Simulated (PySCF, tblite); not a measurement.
Isomers of [C4H10P]- (charge -1), one GFN2-xTB conformer each. Single-point energies are computed at PBE0/pcSseg-1 (PySCF, gas phase, no added dispersion term), electronic only.

Question: Rank them by PBE0/pcSseg-1 energy, lowest first (kcal/mol).
A. `[CH3:1][CH2:2][CH2:3][P-:4][CH3:5]` (charge -1) with C1–C2–C3–P4 180°, C2–C3–P4–C5 180°
B. `[CH3:1][P-:2][CH:3]([CH3:4])[CH3:5]` (charge -1) with C1–P2–C3–C4 -76°
C. `[CH3:1][CH:2]([CH3:3])[CH2:4][PH-:5]` (charge -1) with C1–C2–C4–P5 -62°, C2–C4–P5–H -61°
D. `CC(C)(C)[PH-]`

Answer: D (0.0), C (1.2), B (2.6), A (4.6).

Neighbours under 5.0 kcal/mol apart (CC(C)(C)[PH-] and CC(C)C[PH-]; CC(C)C[PH-] and C[P-]C(C)C; C[P-]C(C)C and CCC[P-]C) can change places with a better method, another conformer or zero-point energy. GFN2-xTB itself gives, in the same order: 1.1, 0.0, 8.7, 8.4. GFN2-xTB puts CC(C)C[PH-] lowest instead; measured from each level's own lowest isomer, the values differ by up to 6.1 kcal/mol (C[P-]C(C)C: 8.7 against 2.6).

Question: What happens when harmonic zero-point energies from GFN2-xTB frequencies are added?

Answer: 
| SMILES | ZPE (kcal/mol) | electronic (kcal/mol) | with ZPE (kcal/mol) |
| --- | --- | --- | --- |
| CC(C)(C)[PH-] | 79.7 | 0.0 | 0.0 |
| CC(C)C[PH-] | 80.2 | 1.2 | 1.8 |
| C[P-]C(C)C | 80.4 | 2.6 | 3.3 |
| CCC[P-]C | 80.7 | 4.6 | 5.5 |

The zero-point energies span 1.0 kcal/mol. The order is unchanged.

Question: As an exercise, what shares would exp(−E/RT) give at 500 K from these electronic energies alone (no entropy, no degeneracies)?

Answer: RT = 0.994 kcal/mol: CC(C)(C)[PH-] 73.0 %, CC(C)C[PH-] 21.1 %, C[P-]C(C)C 5.2 %, CCC[P-]C 0.7 %.

Wall-clock times with 15 atoms in the input, where recorded: PBE0/pcSseg-1 NMR shielding in PySCF (4 runs), 15 to 38 s each. They ran on one thread of Arm Neoverse V1 (where recorded). The times give a sense of scale. Some hosts were shared with other jobs, which can slow a run.
